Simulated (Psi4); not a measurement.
# M06-2X/6-311+G(d,p) run of AlBH4O (SMILES B[O][AlH2])

What is the vertical ionisation energy of AlBH4O at M06-2X/6-311+G**? 

The results are computed with Psi4 1.11.

1 further run of the same task is left out (set aside as unsound or not needed).

**1. Starting point**

AlBH4O: 7 atoms, total charge 0, spin state singlet. As SMILES, `B[O][AlH2]`. Geometry: a GFN2-xTB relaxation, a rough one for these elements and not checked as a minimum.

Bond lengths: B1–O2 1.337 Å, O2–Al3 1.663 Å, B1–H4 1.177 Å, B1–H5 1.177 Å, Al3–H6 1.534 Å, Al3–H7 1.534 Å. Angles: B1–O2–Al3 179.9°, O2–B1–H4 119.6°, O2–B1–H5 119.5°, O2–Al3–H6 118.9°, O2–Al3–H7 118.9°, H4–B1–H5 120.9°, H6–Al3–H7 122.3°.

**2. Energy and forces at M06-2X/6-311+G(d,p)**

albh4o.json reads:

```json
{
  "schema_name": "qcschema_input",
  "schema_version": 1,
  "molecule": {
    "schema_name": "qcschema_molecule",
    "schema_version": 2,
    "symbols": ["B", "O", "Al", "H", "H", "H", "H"],
    "geometry": [-2.34286355, 0.87021888, -1.42683771, -0.28536754, 0.10393494, -0.17534769, 2.27388855, -0.84502883, 1.3834307, -3.25422177, -0.45988375, -2.95825286, -3.21635166, 2.86584526, -0.98110801, 3.43862125, 0.91986199, 3.3665093, 3.38629473, -3.45494848, 0.79160627],
    "molecular_charge": 0,
    "molecular_multiplicity": 1,
    "fix_symmetry": "c1"
  },
  "driver": "gradient",
  "model": {
    "method": "m06-2x",
    "basis": "6-311+G**"
  },
  "keywords": {
    "puream": true,
    "e_convergence": 1e-09,
    "d_convergence": 1e-08,
    "scf_type": "pk",
    "dft_radial_points": 99,
    "dft_spherical_points": 590,
    "scf_properties": ["MAYER_INDICES", "LOWDIN_CHARGES", "QUADRUPOLE"]
  }
}
```

Run with:

```bash
$ psi4 --qcschema albh4o.json -n 1 --memory 1600MB
```

stdout:

```text
[...]
  Running in c1 symmetry.
[...]
  Nuclear repulsion =   86.754310950820908
[...]
  Multiplicity = 1
[...]
  Nalpha       = 15
  Nbeta        = 15
[...]
    Number of basis functions: 98
[...]
   @RKS iter   1:  -344.76734760916054   -7.86684e-01   6.91747e-03 DIIS/ADIIS
[...]
   @RKS iter  10:  -344.93426846896421   -8.64020e-12   5.44076e-09 DIIS
[...]
    Orbital Energies [Eh]
    ---------------------
    Doubly Occupied:
       1A    -56.847385     2A    -19.620311     3A     -7.059018
       4A     -4.382854     5A     -2.889361     6A     -2.885964
       7A     -2.883467     8A     -1.116870     9A     -0.641623
      10A     -0.500199    11A     -0.492205    12A     -0.455186
      13A     -0.443261    14A     -0.374131    15A     -0.332869
[...]
  @RKS Final Energy:  -344.93426846896421
   => Energetics <=
    Nuclear Repulsion Energy =             86.7543109508209085
    One-Electron Energy =                -648.7058453830986764
    Two-Electron Energy =                 232.7008772342426539
    DFT Exchange-Correlation Energy =     -15.6836112709290649
    Empirical Dispersion Energy =           0.0000000000000000
    VV10 Nonlocal Energy =                  0.0000000000000000
    Total Energy =                       -344.9342684689642056
[...]
 Multipole Moments:
 ------------------------------------------------------------------------------------
     Multipole            Electronic (a.u.)      Nuclear  (a.u.)        Total (a.u.)
 ------------------------------------------------------------------------------------
 L = 1.  Multiply by 2.5417464519 to convert [e a0] to [Debye]
 Dipole X            :          0.5746238           -0.2943533            0.2802704
 Dipole Y            :         -0.2153761            0.1114919           -0.1038842
 Dipole Z            :          0.3453035           -0.1760965            0.1692070
 Magnitude           :                                                    0.3434741
 L = 2.  Multiply by 1.3450342976 to convert [e a0^2] to [Debye ang]
 Quadrupole XX       :       -151.0520408          131.0970933          -19.9549474
 Quadrupole XY       :         49.8130854          -48.5219211            1.2911643
[...]
  -Total Gradient:
     Atom            X                  Y                   Z
    ------   -----------------  -----------------  -----------------
       1       -0.001415562241     0.000504545207    -0.000852572669
       2        0.011260723548    -0.004114974130     0.006915487220
       3       -0.011096749153     0.004028418339    -0.006887844654
       4        0.004289937668     0.006047737421     0.007089996582
       5        0.004190595666    -0.009226863237    -0.001958539609
       6       -0.003742812884    -0.007366167622    -0.007310225421
       7       -0.003559648099     0.010155449594     0.002959684435
[...]
```

The result, in JSON:

```text
{
 "driver": "gradient",
 "model": {
  "method": "m06-2x",
  "basis": "6-311+G**"
 },
 "success": true,
 "return_result": [-0.0014155622413667213, 0.0005045452074765428, -0.0008525726685390212, 0.011260723548056876, -0.004114974129733457, 0.006915487220018228, -0.011096749152680233, 0.004028418338690488, -0.006887844654338546, 0.004289937667653898, 0.006047737420557309, 0.007089996582297579, 0.004190595666088502, -0.009226863236916072, -0.001958539608875872, -0.0037428128839675535, -0.007366167622229337, -0.007310225420599836, -0.003559648098642603, 0.010155449593816736, 0.0029596844354314693],
 "properties": {
  "calcinfo_nbasis": 98,
  "calcinfo_nmo": 98,
  "calcinfo_nalpha": 15,
  "calcinfo_nbeta": 15,
  "calcinfo_natom": 7,
  "nuclear_repulsion_energy": 86.75431095082091,
  "return_energy": -344.9342684689642,
  "return_gradient": [-0.0014155622413667213, 0.0005045452074765428, -0.0008525726685390212, 0.011260723548056876, -0.004114974129733457, 0.006915487220018228, -0.011096749152680233, 0.004028418338690488, -0.006887844654338546, 0.004289937667653898, 0.006047737420557309, 0.007089996582297579, 0.004190595666088502, -0.009226863236916072, -0.001958539608875872, -0.0037428128839675535, -0.007366167622229337, -0.007310225420599836, -0.003559648098642603, 0.010155449593816736, 0.0029596844354314693],
  "scf_one_electron_energy": -648.7058453830987,
  "scf_two_electron_energy": 232.70087723424265,
  "scf_xc_energy": -15.683611270929065,
  "scf_dipole_moment": [0.28027044530679857, -0.10388415725939093, 0.16920700309400533],
  "scf_total_energy": -344.9342684689642,
  "scf_total_gradient": [-0.0014155622413667213, 0.0005045452074765428, -0.0008525726685390212, 0.011260723548056876, -0.004114974129733457, 0.006915487220018228, -0.011096749152680233, 0.004028418338690488, -0.006887844654338546, 0.004289937667653898, 0.006047737420557309, 0.007089996582297579, 0.004190595666088502, -0.009226863236916072, -0.001958539608875872, -0.0037428128839675535, -0.007366167622229337, -0.007310225420599836, -0.003559648098642603, 0.010155449593816736, 0.0029596844354314693],
  "scf_iterations": 10
 }
}
```

It took 23 s on 1 thread of Intel Xeon 6975P-C (Granite Rapids), shared host; peak memory 0.84 GiB.

**3. The doublet cation**

input.inp reads:

```
memory 1600 mb

molecule system {
  1 2
  B     -1.239790     0.460500    -0.755050
  O     -0.151010     0.055000    -0.092790
  Al     1.203290    -0.447170     0.732080
  H     -1.722060    -0.243360    -1.565440
  H     -1.702020     1.516540    -0.519180
  H      1.819640     0.486770     1.781480
  H      1.791950    -1.828280     0.418900
  symmetry c1
  no_reorient
  no_com
}

set basis 6-311+G**
set reference uks
set puream true
set e_convergence 1e-09
set d_convergence 1e-08
set scf_type pk
set dft_radial_points 99
set dft_spherical_points 590
set maxiter 200

E, wfn = gradient("m06-2x", return_wfn=True)
oeprop(wfn, "MAYER_INDICES", "LOWDIN_CHARGES", "DIPOLE")
```

Run with:

```bash
$ psi4 -i input.inp -o input.out -n 1
```

input.out:

```text
[...]
  Running in c1 symmetry.
[...]
  Nuclear repulsion =   86.754310919700984
[...]
  Multiplicity = 2
[...]
  Nalpha       = 15
  Nbeta        = 14
[...]
    Number of basis functions: 98
[...]
   @UKS iter   1:  -344.36507822095143   -3.84403e-01   6.64284e-03 ADIIS/DIIS
[...]
   @UKS iter  14:  -344.55879950032454   -1.80194e-11   6.75352e-09 DIIS
[...]
   @S^2 Observed:                7.624633811E-01
[...]
    Orbital Energies [Eh]
    ---------------------
    Alpha Occupied:
       1A    -57.077040     2A    -19.929349     3A     -7.320140
       4A     -4.613271     5A     -3.118552     6A     -3.117082
       7A     -3.113872     8A     -1.414297     9A     -0.919649
      10A     -0.786512    11A     -0.759999    12A     -0.737448
      13A     -0.673860    14A     -0.629558    15A     -0.587958
    Alpha Virtual:
      16A     -0.226077    17A     -0.192909    18A     -0.167707
      19A     -0.115384    20A     -0.107505    21A     -0.107280
      22A     -0.093250    23A     -0.072642    24A     -0.067731
      25A     -0.056973    26A     -0.055977    27A     -0.024669
[...]
  @UKS Final Energy:  -344.55879950032454
   => Energetics <=
    Nuclear Repulsion Energy =             86.7543109197009841
    One-Electron Energy =                -641.2150983496144363
    Two-Electron Energy =                 225.4163155652475439
    DFT Exchange-Correlation Energy =     -15.5143276356586650
    Empirical Dispersion Energy =           0.0000000000000000
    VV10 Nonlocal Energy =                  0.0000000000000000
    Total Energy =                       -344.5587995003245965
[...]
  -Total Gradient:
     Atom            X                  Y                   Z
    ------   -----------------  -----------------  -----------------
       1       -0.031711870465     0.011858064505    -0.019249416045
       2        0.052643669887    -0.019573950893     0.032046915978
       3       -0.033813319650     0.012506961724    -0.020654057342
       4        0.007608894060     0.008528484792     0.011252184058
       5        0.007380650874    -0.014159759007    -0.002171526653
       6       -0.001215046615    -0.012363237418    -0.008158282778
       7       -0.000967391016     0.013231284861     0.006889133738
[...]
 Multipole Moments:
 ------------------------------------------------------------------------------------
     Multipole            Electronic (a.u.)      Nuclear  (a.u.)        Total (a.u.)
 ------------------------------------------------------------------------------------
 L = 1.  Multiply by 2.5417464519 to convert [e a0] to [Debye]
 Dipole X            :        -15.6327073           15.9176356            0.2849283
 Dipole Y            :          5.8269392           -5.9319259           -0.1049867
 Dipole Z            :         -9.4940408            9.6663838            0.1723430
 Magnitude           :                                                    0.3491539
[...]
```

It took 42 s on 1 thread of Intel Xeon 6975P-C (Granite Rapids), shared host; peak memory 0.84 GiB.

**4. Results**

Level: M06-2X/6-311+G**.

| quantity | value |
| --- | --- |
| singlet AlBH4O: total energy | -344.93427 Eh |
| singlet AlBH4O: dipole moment | 0.87 D |
| singlet AlBH4O: HOMO energy | -9.06 eV |
| singlet AlBH4O: LUMO energy | -0.93 eV |
| singlet AlBH4O: HOMO–LUMO gap | 8.13 eV |
| singlet AlBH4O: largest force on an atom | 0.712 eV/Å |
| doublet cation: total energy | -344.55880 Eh |
| doublet cation: HOMO energy (highest over α and β) | -15.10 eV |
| doublet cation: LUMO energy (lowest over α and β) | -11.44 eV |
| doublet cation: ⟨S²⟩ | 0.762 |
| doublet cation: largest force on an atom | 3.325 eV/Å |
| vertical ionisation energy (to the doublet cation) | 10.217 eV |

What this shows: The vertical ionisation energy comes to 10.22 eV (986 kJ/mol). The largest force (singlet AlBH4O) is 0.71 eV/Å: the shape isn't a stationary point for this species at this level. −ε(HOMO) before ionisation, 9.06 eV, is 1.16 eV below this ionisation energy.
